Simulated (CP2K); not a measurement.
**BH2 (boron dihydride) at UB3LYP/6-31G(d) (spherical functions)**

Aim: the vertical ionisation energy of BH2 (boron dihydride) at UB3LYP/6-31G* (spherical functions), from 2 runs. 

Program for the calculation: CP2K 2026.2.

1 further run of the same task is left out (set aside as unsound or not needed).

## Step 1: The structure to begin with

BH2: 3 atoms, total charge 0, spin state doublet. As SMILES, `[BH2]`. Geometry: relaxed at PBE0-D4/def2-TZVP.

Bond lengths: B1–H2 1.191 Å, B1–H3 1.191 Å. Angles: H2–B1–H3 129.4°.

## Step 2: A single-point energy at UB3LYP/6-31G(d) (spherical functions)

mol.inp

```
&global
  project mol
  run_type ENERGY
  print_level MEDIUM
&end global

&force_eval
  method Quickstep
  &dft
    basis_set_file_name ./6_31gs.basis
    potential_file_name POTENTIAL
    charge 0
    multiplicity 2
    unrestricted_kohn_sham T
    &qs
      method GAPW
      eps_default 1.0E-10
    &end qs
    &mgrid
      cutoff 280
      rel_cutoff 50
      ngrids 4
    &end mgrid
    &poisson
      periodic NONE
      poisson_solver WAVELET
    &end poisson
    &scf
      scf_guess ATOMIC
      eps_scf 1.0E-06
      max_scf 60
      added_mos 3
      &diagonalization
        algorithm STANDARD
      &end diagonalization
      &mixing
        method DIRECT_P_MIXING
        alpha 0.4
      &end mixing
    &end scf
    &xc
      &xc_functional
        &hyb_gga_xc_b3lyp
        &end hyb_gga_xc_b3lyp
      &end xc_functional
      &hf
        fraction 0.2
        &screening
          eps_schwarz 1.0E-10
          screen_on_initial_p F
        &end screening
        &interaction_potential
          potential_type COULOMB
        &end interaction_potential
        &memory
          max_memory 1050
        &end memory
      &end hf
    &end xc
    &print
      &moments
        periodic F
        reference COM
        max_moment 1
      &end moments
      &mo ON
        energies T
        occupation_numbers T
        ndigits 6
        &each
          qs_scf 0
        &end each
        add_last NUMERIC
      &end mo
      &lowdin ON
      &end lowdin
      &hirshfeld OFF
      &end hirshfeld
    &end print
  &end dft
  &subsys
    &cell
      abc [angstrom] 11.9 11.9 11.9
      periodic NONE
    &end cell
    &coord
      SCALED T
      B    0.53341261   0.47886639   0.51635294
      H    0.53568151   0.57824286   0.52821176
      H    0.46431849   0.42175714   0.47178824
    &end coord
    &kind B
      basis_set 6-31Gs
      potential ALL
      lebedev_grid 194
      radial_grid 100
    &end kind
    &kind H
      basis_set 6-31Gs
      potential ALL
      lebedev_grid 194
      radial_grid 100
    &end kind
  &end subsys
&end force_eval
```

Run with:

```console
$ OMP_NUM_THREADS=1 cp2k.psmp -i mol.inp -o mol.out
```

What it wrote:

```text
CP2K| version string:                                       CP2K version 2026.2
 CP2K| Input file name                                                   mol.inp

 GLOBAL| Basis set file name                                      ./6_31gs.basis
 GLOBAL| Potential file name                                           POTENTIAL
 GLOBAL| Coordinate file name                                      __STD_INPUT__
 GLOBAL| Method name                                                        CP2K
 GLOBAL| Project name                                                        mol
 GLOBAL| Run type                                                         ENERGY
 GLOBAL| FFT library                                                       FFTW3
 GLOBAL| Diagonalization library                                       ScaLAPACK
 GLOBAL| Global print level                                               MEDIUM
 GLOBAL| Total number of message passing processes                             1
 GLOBAL| Number of threads for this process                                    1
 GLOBAL| CPU model name                     Intel(R) Xeon(R) Processor @ 2.70GHz

 CELL| Volume [angstrom^3]:                                          1685.159000
 CELL| Vector a [angstrom]:      11.900     0.000     0.000   |a| =    11.900000
 CELL| Vector b [angstrom]:       0.000    11.900     0.000   |b| =    11.900000
 CELL| Vector c [angstrom]:       0.000     0.000    11.900   |c| =    11.900000
 CELL| Angle (b,c), alpha [degree]:                                    90.000000
 CELL| Angle (a,c), beta  [degree]:                                    90.000000
 CELL| Angle (a,b), gamma [degree]:                                    90.000000
 CELL| Numerically orthorhombic:                                             YES
 CELL| Periodicity                                                          NONE

 GENERATE|  Preliminary Number of Bonds generated:                             0
 GENERATE|  Achieved consistency in connectivity generation.

 DFT| Spin unrestricted (spin-polarized) Kohn-Sham calculation               UKS
 DFT| Multiplicity                                                             2
 DFT| Number of spin states                                                    2
 DFT| Charge                                                                   0
 DFT| Self-interaction correction (SIC)                                       NO
 DFT| Cutoffs: density                                              1.000000E-10
 DFT|          gradient                                             1.000000E-10
 DFT|          tau                                                  1.000000E-10
 DFT|          cutoff_smoothing_range                               0.000000E+00
 DFT| XC density smoothing                                                  NONE
 DFT| XC derivatives                                                          PW

 FUNCTIONAL| HYB_GGA_XC_B3LYP:
 FUNCTIONAL| {scale=1.000, spin-polarized}

 QS| Method:                                                                GAPW
 QS| Density plane wave grid type                        NON-SPHERICAL FULLSPACE
 QS| Number of grid levels:                                                    4
 QS| Density cutoff [a.u.]:                                                140.0
 QS| Multi grid cutoff [a.u.]: 1) grid level                               140.0
 QS|                           2) grid level                                46.7
 QS|                           3) grid level                                15.6
 QS|                           4) grid level                                 5.2
 QS| Grid level progression factor:                                          3.0
 QS| Relative density cutoff [a.u.]:                                        25.0
 QS| Interaction thresholds: eps_pgf_orb:                                1.0E-05
 QS|                         eps_filter_matrix:                          0.0E+00
 QS|                         eps_core_charge:                            1.0E-12
 QS|                         eps_rho_gspace:                             1.0E-10
 QS|                         eps_rho_rspace:                             1.0E-10
 QS|                         eps_gvg_rspace:                             1.0E-05
 QS|                         eps_ppl:                                    1.0E-02
 QS|                         eps_ppnl:                                   1.0E-07
 QS| GAPW|      One center basis from orbital basis primitives
 QS| GAPW|                   eps_fit:                                    1.0E-04
 QS| GAPW|                   eps_iso:                                    1.0E-12
 QS| GAPW|                   eps_svd:                                    1.0E-08
 QS| GAPW|                   eps_cpc:                                    1.0E-10
 QS| GAPW|   atom-r-grid: quadrature:                                     GC_LOG
 QS| GAPW|      atom-s-grid:  max l :                                          4
 QS| GAPW|      max_l_rho0 :                                                   2

 ATOMIC KIND INFORMATION

  1. Atomic kind: B                                     Number of atoms:       1

     Orbital Basis Set                                                    6-31Gs

       Number of orbital shell sets:                                           4
       Number of orbital shells:                                               6
       Number of primitive Cartesian functions:                               11
[... 170 lines left out ...]
                  Iteration          Convergence                     Energy [au]
[... 6 lines left out ...]
 Energy components [Hartree]           Total Energy ::          -24.329317941246
                                        Band Energy ::          -13.802119400924
                                     Kinetic Energy ::           24.540069508152
                                   Potential Energy ::          -48.869387449398
[... 1 line left out ...]
                                        Core Energy ::          -32.418009350018
                                          XC Energy ::           -3.565533221430
                                     Coulomb Energy ::           11.654224630201
[... 20 lines left out ...]
                  Iteration          Convergence                     Energy [au]
[... 5 lines left out ...]
 Energy components [Hartree]           Total Energy ::           -0.441349659850
                                        Band Energy ::           -0.216801195853
                                     Kinetic Energy ::            0.454184052333
                                   Potential Energy ::           -0.895533712183
[... 1 line left out ...]
                                        Core Energy ::           -0.496336881879
                                          XC Energy ::           -0.243413638209
                                     Coulomb Energy ::            0.298400860239
[... 34 lines left out ...]
  Step     Update method      Time    Convergence         Total energy    Change
[... 13 lines left out ...]
    12 DIIS/Diag.  0.18E-05    9.1     0.00000150       -25.9341764669 -3.78E-11
    13 DIIS/Diag.  0.44E-06   10.3     0.00000035       -25.9341764669 -7.09E-12

  *** SCF run converged in    13 steps ***

  Electronic density on regular grids:         -5.2351286358        1.7648713642
  Core density on regular grids:                7.0000000000        0.0000000000
  Hard and soft densities (Lebedev):          -11.2737351188       -9.5088639830
  Total Rho_soft + Rho1_hard - Rho1_soft       -6.9999997715
  Total charge density (r-space):               0.0000002285
  Total Rho_soft + Rho0_soft (g-space):        -0.0000014218

  Overlap energy of the core charge distribution:               0.00001092065093
  Self energy of the core charge distribution:                -19.07328572654571
  Core Hamiltonian energy:                                     -5.55001650176318
  Hartree energy:                                               9.01869546947864
  Exchange-correlation energy:                                 -1.50151440684790
  Hartree-Fock Exchange energy:                                -0.91200363824230

  GAPW| Exc from hard and soft atomic rho1:                    -2.33421766939944
  GAPW| local Eh = 1 center integrals:                         -5.58184491424699

  Total energy:                                               -25.93417646691595

 MO| ALPHA EIGENVALUES AND OCCUPATION NUMBERS
 MO|
 MO|  Index      Eigenvalue [a.u.]        Eigenvalue [eV]             Occupation
 MO|      1              -6.786883            -184.680479               1.000000
 MO|      2              -0.503148             -13.691343               1.000000
 MO|      3              -0.374103             -10.179852               1.000000
 MO|      4              -0.204763              -5.571882               1.000000
 MO|      5              -0.075128              -2.044347               0.000000
 MO|      6               0.147314               4.008604               0.000000
 MO|      7               0.196416               5.344760               0.000000
 MO| Sum:                                                               4.000000
 MO| E(Fermi):           -0.204763 a.u.         -5.571882 eV
 MO| Band gap:            0.129635 a.u.          3.527536 eV

 MO| BETA EIGENVALUES AND OCCUPATION NUMBERS
 MO|
 MO|  Index      Eigenvalue [a.u.]        Eigenvalue [eV]             Occupation
 MO|      1              -6.776065            -184.386097               1.000000
 MO|      2              -0.479131             -13.037825               1.000000
 MO|      3              -0.365045              -9.933368               1.000000
 MO|      4              -0.054677              -1.487831               0.000000
 MO|      5              -0.045387              -1.235039               0.000000
 MO|      6               0.155370               4.227843               0.000000
 MO| Sum:                                                               3.000000
 MO| E(Fermi):           -0.365045 a.u.         -9.933368 eV
 MO| Band gap:            0.310368 a.u.          8.445537 eV

  Integrated spin density:                                          1.0000000296
  Integrated absolute spin density:                                 1.0071589228
  Ideal and single determinant S**2 :                    0.750000       0.750905

 !-----------------------------------------------------------------------------!
                     Mulliken Population Analysis

 #  Atom  Element  Kind  Atomic population (alpha,beta) Net charge  Spin moment
       1     B        1         3.011311     1.999800    -0.011111     1.011511
       2     H        2         0.494344     0.500100     0.005556    -0.005756
       3     H        2         0.494345     0.500100     0.005556    -0.005755
 # Total charge and spin        4.000000     3.000000    -0.000000     1.000000

 !-----------------------------------------------------------------------------!

 LOWDIN POPULATION ANALYSIS

 #  Atom  Element  Kind  Atomic population (alpha,beta) Net charge  Spin moment
       1     B        1         3.036092     2.043663    -0.079755     0.992429
       2     H        2         0.481954     0.478169     0.039878     0.003785
       3     H        2         0.481954     0.478169     0.039877     0.003786
 # Total charge and spin        4.000000     3.000000    -0.000000     1.000000

 ELECTRIC/MAGNETIC MOMENTS
  Reference Point [Bohr]             11.87715821     10.84331346     11.55381683
  Charges
    Electronic=     -7.00000000    Core=     7.00000000    Total=    -0.00000000
  Dipoles are based on the traditional operator.
  Dipole moment [Debye]
    X= -0.2955521E+00 Y=  0.1869428E+00 Z= -0.1446512E+00  Total=      0.3784477

 ENERGY| Total FORCE_EVAL ( QS ) energy [hartree]            -25.934176466915947

 MEMORY| Estimated peak process memory [MiB]                                 984

 -------------------------------------------------------------------------------
 ----                             MULTIGRID INFO                            ----
 -------------------------------------------------------------------------------
 count for grid        1:           1217          cutoff [a.u.]          140.00
 count for grid        2:            269          cutoff [a.u.]           46.67
 count for grid        3:            106          cutoff [a.u.]           15.56
 count for grid        4:             12          cutoff [a.u.]            5.19
 total gridlevel count  :           1604

 -------------------------------------------------------------------------------
 -                                                                             -
 -                                T I M I N G                                  -
 -                                                                             -
 -------------------------------------------------------------------------------
 SUBROUTINE                       CALLS  ASD         SELF TIME        TOTAL TIME
                                MAXIMUM       AVERAGE  MAXIMUM  AVERAGE  MAXIMUM
 CP2K                                 1  1.0    0.038    0.038  119.603  119.603
 qs_energies                          1  2.0    0.000    0.000  117.961  117.961
 scf_env_do_scf                       1  3.0    0.000    0.000  113.655  113.655
 scf_env_do_scf_inner_loop           13  4.0    0.005    0.005  113.655  113.655
 qs_ks_update_qs_env                 13  5.0    0.000    0.000  101.722  101.722
 rebuild_ks_matrix                   13  6.0    0.000    0.000  101.720  101.720
 qs_ks_build_kohn_sham_matrix        13  7.0    0.009    0.009  101.720  101.720
 qs_vxc_create                       13  8.0    0.001    0.001   64.316   64.316
 xc_vxc_pw_create                    13  9.0    2.809    2.809   64.316   64.316
 fft_wrap_pw1pw2                    478 10.2    0.024    0.024   59.132   59.132
 fft_wrap_pw1pw2_140                316 11.6    2.935    2.935   57.378   57.378
 xc_rho_set_and_dset_create          13 10.0    1.720    1.720   37.506   37.506
 xc_pw_derive                       156 11.0    0.009    0.009   34.196   34.196
 fft3d_s                            479 12.2   23.243   23.243   23.291   23.291
 xc_pw_divergence                    26 10.0    0.005    0.005   22.845   22.845
 -------------------------------------------------------------------------------

 -------------------------------------------------------------------------------
```

Wall time 2 min (1 thread of Intel Xeon at 2.70GHz, shared host); peak memory 1 GiB.

(Continued in part 2 of 2.)
